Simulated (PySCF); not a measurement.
# BH2 (boron dihydride) at UB2PLYP/cc-pVDZ

What is the vertical doublet–quartet gap of BH2 (boron dihydride) at UB2PLYP/cc-pVDZ? The job is set up through a Python script.

The results are computed with PySCF 2.14.0.

7 further runs of the same task are left out: 7 set aside as unsound or not needed.

## Step 1: The system as given

The species is BH2 (3 atoms), meant as a doublet with charge 0. As SMILES, `[BH2]`. Geometry: relaxed at GFN2-xTB.

Bond lengths: B1–H2 1.159 Å, B1–H3 1.159 Å. Angles: H2–B1–H3 128.4°.

## Step 2: The energy at UB2PLYP/cc-pVDZ

File mol.xyz:

```xyz
3

B      0.262840    -0.166230     0.128640
H      0.280020     0.985320     0.260980
H     -0.542860    -0.819090    -0.389630
```

File job.py:

```python
from pyscf import gto, dft, mp

system = gto.Mole()
system.atom = 'mol.xyz'
system.max_memory = 1860
system.spin = 1
system.basis = 'cc-pvdz'
system.verbose = 4
system.build()

mf = dft.UKS(system, xc='0.53*HF + 0.47*B88, 0.73*LYP')
mf.conv_tol = 1e-10
mf.grids.level = 5
mf.kernel()
if not mf.converged:
    mf = mf.newton().run(mf.mo_coeff, mf.mo_occ)

pt = mp.MP2(mf, frozen=1).run()
e_tot = mf.e_tot + 0.27 * pt.e_corr
print('PT2 part  %.8f' % (0.27 * pt.e_corr))
print('E = %.10f Eh' % e_tot)
```

Launch:

```bash
$ OMP_NUM_THREADS=1 python job.py
```

Log:

```text
PySCF version 2.14.0

[INPUT] num. atoms = 3
[INPUT] num. electrons = 7
[INPUT] charge = 0
[INPUT] spin (= nelec alpha-beta = 2S) = 1
[INPUT] symmetry False subgroup None
[INPUT] Mole.unit = angstrom
[INPUT] Symbol           X                Y                Z      unit          X                Y                Z       unit  Magmom
[INPUT]  1 B      0.262840000000  -0.166230000000   0.128640000000 AA    0.496695614581  -0.314129173686   0.243094368664 Bohr   0.0
[INPUT]  2 H      0.280020000000   0.985320000000   0.260980000000 AA    0.529161109401   1.861984945056   0.493180723989 Bohr   0.0
[INPUT]  3 H     -0.542860000000  -0.819090000000  -0.389630000000 AA   -1.025856723981  -1.547855771370  -0.736293989914 Bohr   0.0

nuclear repulsion = 4.81824384906663
number of shells = 11
number of NR pGTOs = 40
number of NR cGTOs = 24
basis = cc-pvdz
ecp = {}

[... 73 lines left out ...]
converged SCF energy = -25.8692672907171  <S^2> = 0.75174373  2S+1 = 2.001743
[... 1 line left out ...]
******** <class 'pyscf.mp.ump2.UMP2'> ********
nocc = (np.int64(3), np.int64(2)), nmo = (23, 23)
frozen orbitals 1
E(UMP2) = -25.9501269221691  E_corr = -0.0808596314519239
E(SCS-UMP2) = -25.9581630036506  E_corr = -0.0888957129334567
E_corr(same-spin) = -0.00938751324098304
E_corr(oppo-spin) = -0.0714721182109408
PT2 part  -0.02183210
E = -25.8910993912 Eh
```

Run time: 3.6 s. Hardware: 1 thread of Arm Neoverse N1, shared host; peak memory 0.19 GiB.

## Step 3: The quartet at the same level

File run.py:

```python
from pyscf import gto, dft, mp

system = gto.Mole()
system.atom = [
    ('B', (0.262840, -0.166230, 0.128640)),
    ('H', (0.280020, 0.985320, 0.260980)),
    ('H', (-0.542860, -0.819090, -0.389630)),
]
system.charge = 0
system.verbose = 3
system.max_memory = 1860
system.basis = 'cc-pvdz'
system.spin = 3
system.build()

calc0 = dft.UKS(system)
calc0.xc = '0.53*HF + 0.47*B88, 0.73*LYP'
calc0.conv_tol = 1e-10
calc0.grids.level = 5
calc0.kernel()
if not calc0.converged:
    calc0 = calc0.newton().run(calc0.mo_coeff, calc0.mo_occ)

pt = mp.MP2(calc0, frozen=1).run()
energy = calc0.e_tot + 0.27 * pt.e_corr
print('PT2 part  %.8f' % (0.27 * pt.e_corr))
print('E(%s) = %.9f' % ('B2PLYP', energy))
```

Launch:

```bash
$ OMP_NUM_THREADS=1 python run.py
```

Log:

```text
WARN: HOMO -0.0708257158610794 >= LUMO -0.394689251557901

WARN: HOMO -0.249122179965474 >= LUMO -0.270999713017527

WARN: HOMO -0.230245644126424 >= LUMO -0.230426961503756

converged SCF energy = -25.6658344083875  <S^2> = 3.7541465  2S+1 = 4.0020727
E(UMP2) = -25.7451503764912  E_corr = -0.0793159681037277
E(SCS-UMP2) = -25.7450496518408  E_corr = -0.079215243453384
PT2 part  -0.02141531
E(B2PLYP) = -25.687249720
```

Run time: 3.6 s. Hardware: 1 thread of Arm Neoverse N1, shared host; peak memory 0.19 GiB.

## Step 4: Summary of results

At UB2PLYP/cc-pVDZ, 1 core orbital frozen:

```
                                                         quantity         value
                                            doublet: total energy  -25.89110 Eh
                                doublet: dipole moment (SCF part)        0.46 D
doublet: HOMO energy (SCF part's orbitals) (highest over α and β)      -7.25 eV
 doublet: LUMO energy (SCF part's orbitals) (lowest over α and β)      -0.67 eV
                                                    doublet: ⟨S²⟩         0.752
                                            quartet: total energy  -25.68725 Eh
                                quartet: dipole moment (SCF part)        1.36 D
quartet: HOMO energy (SCF part's orbitals) (highest over α and β)      -6.36 eV
 quartet: LUMO energy (SCF part's orbitals) (lowest over α and β)      -6.29 eV
                                                    quartet: ⟨S²⟩         3.754
                 vertical energy of the quartet above the doublet      5.547 eV
```

**Reading.** At this shape the quartet lies 5.55 eV (128 kcal/mol) above the doublet.
